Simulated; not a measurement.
Pulling on the Cl1–O2 bond in ClO (multiplicity 2 held). Energies count from the point at 1.580 Å.


Restricted levels (R-, RO-) in cc, def2 and unpolarised 6-31G sets keep to the state of the molecule at rest. U- levels take the lowest unrestricted solution at each point, which mixes spins at long bonds. Left out are points that failed, MP2 points that dive below the minimum, coupled-cluster points behind a jump of the amplitudes or a sharp parting from full CI or MRCI, small-basis points behind a change of solution, and semi-empirical points at long bonds. Levels need not reach the same state.

Frozen-core correlation.

The values were computed with an electronic-structure code (Gaussian orbitals). Values without a source in brackets are computed.

Energies in kJ/mol.

```
R (Å)  RO-HF/cc-pV(D+d)Z  U-HF/cc-pV(D+d)Z  RO-MP2/cc-pV(D+d)Z  RO-SCS-MP2/cc-pV(D+d)Z  U-SCS-MP2/cc-pV(D+d)Z
-----  -----------------  ----------------  ------------------  ----------------------  ---------------------
1.264                327               320                 302                     311                    321
1.422                 72                67                  55                      61                     64
1.580                  0                 0                   0                       0                      0
1.738                 13                11                  14                       9                     21
1.896                 67                25                  58                      48                    110
2.133                174                15                 141                     124                    157
2.370                284                 3                 217                     193                    164
2.765                442                -6                 298                     260                    166
3.159                560               -10                 315                     259                    164
3.633                653               -10                 265                     184                    165
4.265                724                -9                 137                      19                    166
5.055                767                -9            left out                left out                    167
6.319                800                -8            left out                left out                    167
```

Doubts at one or more of the structures used: a restricted determinant that unrestricted orbitals would lower (RO-HF/cc-pV(D+d)Z, RO-MP2/cc-pV(D+d)Z, RO-SCS-MP2/cc-pV(D+d)Z); a spin-contaminated determinant (U-HF/cc-pV(D+d)Z, U-SCS-MP2/cc-pV(D+d)Z).

The program is a code for electronic structure.
